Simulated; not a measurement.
A run for the program: R-r2SCAN/def2-TZVPPD on CH4 (SMILES C) with ghost functions, monomers drawn apart or pushed together. Files ending in .json are basis or fitting sets from the Basis Set Exchange.

Input:
```yaml
crystal:
  periodic: [false, false, false]
  atoms:
    - {symbol: C, position_ang: [-0.02385313, 0.00879321, -0.10415846]}
    - {symbol: H, position_ang: [-0.36699033, 1.00581050, -0.37762438]}
    - {symbol: H, position_ang: [0.89607436, 0.08771223, 0.47345059]}
    - {symbol: H, position_ang: [-0.78793375, -0.48643654, 0.49342690]}
    - {symbol: H, position_ang: [0.16271522, -0.57005005, -1.00766269]}
basis:
  gaussian:
    orbitals: def2-TZVPPD.json
    ghost_atoms:
      - {symbol: C, position_ang: [0.23512952, -0.63039067, 3.41905764]}
      - {symbol: C, position_ang: [-0.20178189, 0.61808568, 3.34871343]}
      - {symbol: H, position_ang: [0.41198721, -1.11964604, 4.36930766]}
      - {symbol: H, position_ang: [0.43415335, -1.21396509, 2.52857266]}
      - {symbol: H, position_ang: [-0.37789514, 1.10587958, 2.39799223]}
      - {symbol: H, position_ang: [-0.40092277, 1.20263071, 4.23882752]}
hamiltonian:
  xc: {name: r2SCAN}
scf: {lower_state_search: off}
```

Output:

```
WARN dft: RAYON_NUM_THREADS=1 ignored (pool sized by the plan → 1); use --threads N
Functional definition: r2SCAN
these checks for a lower state are left out or cut short: stability, starts, cluster_reference, orbital_swaps, neighbouring_geometries, increment
integrals: 0.10 GiB planned
930 factors; their error is unknown
mean field: 1.07 GiB planned
mean field evaluation 1: about -1096.0179 eV, gradient 5.2e1 eV
mean field evaluation 2: about -1093.0761 eV, gradient 5.8e1 eV
mean field evaluation 4: about -1102.1013 eV, gradient 1.8e-1 eV
mean field evaluation 8: about -1102.0863 eV, gradient 4.4e-1 eV
mean field -1102.08654187 eV, -40.5009333926 hartree, gradient 7.8e-6 eV, S^2 0.000000; 0 other end points of the search recorded, 0 dependent functions left out
reference -1102.08655097 eV, -40.5009337269 hartree; 5, 5 occupied and 242, 242 virtual orbitals, 930 factors
Total energy: -1102.08655097 eV, -40.5009337269 hartree
Checks for a lower state left out: stability, starts, cluster_reference, orbital_swaps, neighbouring_geometries, increment
```

The run converged.

Cost: around 2.5 core-seconds (rough).
